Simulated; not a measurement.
Zero-point energy: LDA/6-31G* against CCSD(T) for 9 period-3 main-group species (kcal/mol; each level at its own relaxed geometries; where no basis is named, def2-TZVP; correlated levels with the program's default frozen cores; DFT functionals carry a dispersion term only where D3 is named; B3LYP without a tag has the VWN-RPA local term).

```csv
species,quantity,LDA/6-31G*,B3LYP/6-31G*,CCSD(T),LDA/6-31G* − CCSD(T)
"H2Si, singlet",harmonic zero-point energy,7.06,7.34,7.43,-0.36
"[H3OSi]+, singlet",harmonic zero-point energy,18.22,18.88,18.93,-0.71
"O2S, singlet",harmonic zero-point energy,4.17,4.26,4.36,-0.20
"SiH4, singlet",harmonic zero-point energy,18.83,19.66,19.78,-0.95
"SiCl2, singlet",harmonic zero-point energy,1.72,1.69,1.78,-0.05
"[BClH]+, singlet",harmonic zero-point energy,7.44,7.70,7.74,-0.30
"AlH3, singlet",harmonic zero-point energy,11.12,11.58,11.73,-0.61
"[SiH2F]+, singlet",harmonic zero-point energy,11.22,11.70,11.68,-0.46
"[AlHF]+, singlet",harmonic zero-point energy,5.25,5.47,5.46,-0.21
```

Over these rows LDA/6-31G* lies above CCSD(T) in 0 and below it in 9. Mean signed difference -0.43 kcal/mol (median -0.36), mean absolute 0.43 kcal/mol. Range: -0.95 (SiH4, singlet) to -0.05 (SiCl2, singlet); the mean absolute value is 4.4 % of the mean CCSD(T) value. Mean absolute difference of the other levels: B3LYP/6-31G* 0.07. Closest to frozen-core CCSD(T)/def2-TZVP on these rows: B3LYP/6-31G* (levels within 20 % of the best count alike).

CCSD(T) is a level with limits of its own, so these are differences from it and not errors. How the rows were picked: each rests on the lowest structure that CCSD(T) found for a species, here main-group singlets alone, and only if it has the bonds drawn (isomer and cluster sets apart). 11 such values of this class stand on points that pass the checks (modes over 15 cm⁻¹, clear bonding, no singlet with degenerate open orbitals and, where defined, T1 under 0.022 for singlets or 0.03 for open shells and <S²> within 0.1 of the pure value); d metals and atoms beyond krypton are not taken. For 9 of them LDA/6-31G* reaches like points (same bonds, angles within 12°, torsions within 30°, angle sums at three-coordinate atoms within 8°) that pass too; the other 2 are left out, so the spread may be understated. All of them are shown. Differences are taken before rounding.

H2Si, singlet, O2S, singlet, SiCl2, singlet: The log notes that the restricted HF determinant, a minimum among restricted ones, is lowered by spin polarisation, as is common in HF with low-lying triplets, stretched bonds or diradicals.
